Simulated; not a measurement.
Born–Oppenheimer molecular dynamics of C$_{2}$H$_{7}$B (10 atoms, charge 0, multiplicity 1). It goes on from the last frame of an earlier run, with new velocities.

Theory: RKS B3LYP-D4/6-31G*.

| Item | Value |
| --- | --- |
| ensemble | NVT, Langevin thermostat |
| time step | 1 fs |
| steps asked | 250 |
| set temperature | 2000 K |
| friction | 0.005 /fs |
| seed | 947402 |

Frames 10 fs apart, positions in Å, forces in eV/Å.

Velocities at 20.0 fs (Å/ps):

```
B 3.37 -12.61 -22.76
H 18.85 -1.88 -24.18
C -0.14 7.14 9.93
H 22.59 20.14 31.33
H 2.66 -6.66 53.75
H 21.98 -41.72 -22.13
C -10.82 6.95 -0.97
H 3.76 5.13 31.09
H -16.97 1.44 18.25
H 50.76 -3.46 -2.87
```

```xyz
10
Properties=species:S:1:pos:R:3:forces:R:3 time_fs=20.0 energy_less_start_eV=1.082 T=965
B -0.055 -0.367 -0.327 1.42 0.41 1.78
H -0.358 -1.154 0.538 0.81 -0.43 -0.15
C 1.389 0.172 -0.594 2.35 -2.43 -0.31
H 2.262 0.507 0.080 -1.88 -0.40 -0.25
H 1.810 -0.975 -0.813 -0.64 2.42 -0.20
H 1.476 0.781 -1.510 -0.04 -0.35 0.14
C -1.326 0.185 -0.845 -3.08 4.05 -1.04
H -2.155 -0.478 -1.126 -0.11 -0.21 1.15
H -1.469 0.815 0.196 -0.36 -1.75 -1.66
H -1.569 1.079 -1.556 1.52 -1.31 0.54
10
Properties=species:S:1:pos:R:3:forces:R:3 time_fs=30.0 energy_less_start_eV=1.093 T=1313
B -0.015 -0.435 -0.478 -1.59 -0.05 2.60
H 0.070 -1.486 0.227 -0.78 0.71 -0.91
C 1.418 0.214 -0.548 0.97 -2.84 1.21
H 1.837 0.838 0.335 -0.87 -0.66 -1.74
H 1.959 -0.815 -0.471 0.02 1.77 0.09
H 1.635 0.475 -1.558 0.54 1.50 -0.74
C -1.457 0.295 -0.846 2.88 -0.56 1.28
H -2.320 -0.376 -0.838 0.04 0.00 -1.40
H -1.694 0.796 0.161 0.82 0.40 -1.36
H -1.063 0.941 -1.703 -2.04 -0.26 0.98
10
Properties=species:S:1:pos:R:3:forces:R:3 time_fs=40.0 energy_less_start_eV=1.447 T=949
B -0.091 -0.459 -0.492 2.48 -1.77 -2.65
H -0.022 -1.676 -0.562 -0.62 0.29 0.77
C 1.444 0.180 -0.521 -1.46 0.39 0.88
H 1.094 0.977 0.093 0.20 1.35 2.00
H 2.420 -0.152 -0.105 -1.08 -0.80 0.01
H 1.744 0.896 -1.257 -0.15 0.04 -1.78
C -1.427 0.293 -0.805 -0.24 1.73 -3.85
H -2.367 -0.173 -1.175 0.34 -0.57 1.67
H -1.557 1.181 -0.230 -0.77 0.58 1.29
H -1.409 0.932 -1.845 1.30 -1.24 1.66
10
Properties=species:S:1:pos:R:3:forces:R:3 time_fs=50.0 energy_less_start_eV=1.171 T=1314
B -0.045 -0.572 -0.623 0.15 0.20 0.79
H -0.439 -1.733 -0.689 1.19 0.21 -0.05
C 1.362 0.248 -0.395 -0.89 -2.23 -0.07
H 0.947 0.896 0.283 -1.23 2.56 1.70
H 2.273 0.047 0.164 0.41 -1.33 -0.67
H 1.548 0.822 -1.268 0.49 0.69 -1.02
C -1.316 0.371 -0.800 1.82 -2.18 -1.37
H -2.174 -0.289 -0.617 -0.31 0.33 -1.32
H -1.455 1.171 -0.132 0.37 1.80 0.40
H -0.914 0.631 -1.895 -1.98 -0.05 1.62
10
Properties=species:S:1:pos:R:3:forces:R:3 time_fs=60.0 energy_less_start_eV=1.113 T=1424
B 0.045 -0.649 -0.692 -0.35 1.28 1.61
H 0.113 -1.911 -0.762 -0.13 1.56 -0.41
C 1.182 0.319 -0.237 1.57 -1.90 -2.99
H 0.969 1.238 0.300 0.37 -0.30 0.39
H 2.015 -0.333 -0.095 1.46 0.25 1.88
H 1.543 0.592 -1.286 -0.63 0.47 0.51
C -1.155 0.341 -0.744 -2.83 -2.06 -4.36
H -2.125 -0.171 -0.677 -0.34 0.36 0.88
H -1.107 1.300 -0.315 0.10 0.93 1.31
H -1.342 0.658 -1.862 0.79 -0.60 1.17
10
Properties=species:S:1:pos:R:3:forces:R:3 time_fs=70.0 energy_less_start_eV=1.117 T=1723
B 0.072 -0.633 -0.649 0.15 0.65 -0.87
H 0.561 -1.550 -1.183 -0.60 -1.30 -0.16
C 1.164 0.265 -0.162 3.39 2.63 1.90
H 1.140 1.260 0.413 -1.37 -0.95 -0.90
H 2.007 -0.120 0.421 0.58 -0.87 -0.89
H 1.495 0.595 -1.218 0.12 -0.54 1.09
C -1.176 0.231 -0.855 -2.94 -1.34 3.03
H -2.154 -0.036 -0.280 1.32 -0.27 -1.14
H -0.897 1.083 -0.299 -0.03 1.68 0.22
H -1.453 0.508 -1.814 -0.61 0.31 -2.28
10
Properties=species:S:1:pos:R:3:forces:R:3 time_fs=80.0 energy_less_start_eV=1.067 T=1841
B 0.145 -0.586 -0.684 0.60 0.58 -0.37
H 0.343 -1.551 -1.335 0.20 -0.74 0.09
C 1.330 0.293 0.003 -3.85 0.59 -1.70
H 0.531 1.060 0.361 2.72 -0.20 0.19
H 2.239 0.095 0.546 -0.13 -0.37 0.59
H 1.663 0.576 -1.047 -0.20 0.45 0.71
C -1.297 0.124 -0.956 2.25 -1.03 6.11
H -1.998 -0.446 -0.209 0.58 1.07 -1.76
H -1.194 1.165 -0.658 -0.48 0.34 0.42
H -1.486 0.132 -1.931 -1.69 -0.68 -4.27
10
Properties=species:S:1:pos:R:3:forces:R:3 time_fs=90.0 energy_less_start_eV=1.530 T=1384
B 0.229 -0.517 -0.744 -2.15 0.14 2.55
H 0.239 -1.735 -1.022 0.67 1.10 -0.04
C 1.371 0.302 0.110 -2.00 3.69 -0.86
H 0.986 1.330 0.704 0.25 -2.93 -1.10
H 2.187 -0.063 0.714 0.16 -0.85 -0.07
H 1.817 0.921 -0.712 0.43 -0.53 0.02
C -1.351 0.020 -0.986 0.71 -1.41 0.54
H -2.166 -0.712 -0.690 0.92 0.56 1.88
H -1.833 0.992 -1.063 0.60 0.49 0.60
H -1.605 -0.440 -1.882 0.41 -0.26 -3.51
10
Properties=species:S:1:pos:R:3:forces:R:3 time_fs=100.0 energy_less_start_eV=0.908 T=1996
B 0.171 -0.369 -0.625 0.57 -0.46 -0.01
H 0.684 -1.541 -0.775 -1.27 1.06 -0.57
C 1.333 0.390 0.154 -1.34 1.47 2.39
H 1.088 1.119 1.077 0.16 -1.23 -2.18
H 1.744 -0.491 0.604 0.78 -0.45 0.85
H 2.180 0.823 -0.360 0.07 0.27 -0.66
C -1.365 -0.157 -1.084 1.55 0.44 0.14
H -1.836 -0.869 -0.353 -0.23 -0.28 -1.48
H -1.940 0.805 -0.934 1.06 -0.67 -0.36
H -1.211 -0.417 -2.213 -1.34 -0.16 1.88
10
Properties=species:S:1:pos:R:3:forces:R:3 time_fs=110.0 energy_less_start_eV=2.161 T=1446
B 0.151 -0.211 -0.511 2.32 -2.73 -3.62
H 0.517 -1.198 -1.047 1.69 -1.05 0.10
C 1.322 0.466 0.255 -3.34 1.22 1.00
H 0.855 1.140 1.019 1.35 -0.08 -0.19
H 1.596 -0.476 0.627 0.71 -1.41 1.90
H 2.246 0.752 -0.193 0.33 0.87 -0.85
C -1.241 -0.317 -1.115 -3.22 1.41 -1.33
H -1.814 -1.224 -0.744 0.32 1.36 0.62
H -1.594 0.706 -0.870 -2.03 -0.66 -0.35
H -1.519 -0.576 -2.304 1.86 1.07 2.71
10
Properties=species:S:1:pos:R:3:forces:R:3 time_fs=120.0 energy_less_start_eV=1.814 T=1743
B 0.253 -0.299 -0.641 0.48 1.52 2.76
H 0.931 -1.111 -1.176 0.04 -0.35 -0.17
C 1.231 0.514 0.469 -1.12 1.41 -1.70
H 1.222 1.428 1.067 -2.41 0.47 0.40
H 1.710 -0.073 1.207 1.28 -1.64 -0.04
H 1.889 1.039 -0.231 1.30 -1.12 -0.55
C -1.234 -0.280 -1.097 -0.26 -2.13 -3.68
H -1.748 -1.224 -0.802 1.13 -0.60 -0.17
H -2.186 0.259 -1.002 1.02 1.59 0.03
H -0.960 -0.536 -2.352 -1.46 0.86 3.13
10
Properties=species:S:1:pos:R:3:forces:R:3 time_fs=130.0 energy_less_start_eV=2.038 T=1436
B 0.348 -0.339 -0.592 0.46 1.74 1.35
H 1.203 -0.978 -1.202 -0.89 -0.26 0.18
C 1.129 0.596 0.608 -1.33 -2.34 -4.41
H 0.488 1.430 0.864 0.76 0.37 0.79
H 1.982 0.171 1.098 -0.32 -0.35 1.93
H 1.816 0.727 -0.271 -0.51 1.74 -0.33
C -1.233 -0.379 -1.147 4.83 2.77 -4.02
H -1.155 -1.360 -0.805 -1.89 -2.44 0.37
H -1.973 0.391 -0.987 -0.42 -0.42 1.12
H -1.042 -0.314 -2.380 -0.70 -0.82 3.02
```

Of the whole run (250 fs, mean temperature of the second half 1554 K): The mean temperature of the second half is 22 % below the set value. A run of 0.25 ps of so small a system gives no equilibrium averages.

Run time: 7.2 min on 1 thread of Arm Neoverse V1 (shared host), peak memory 0.11 GiB.
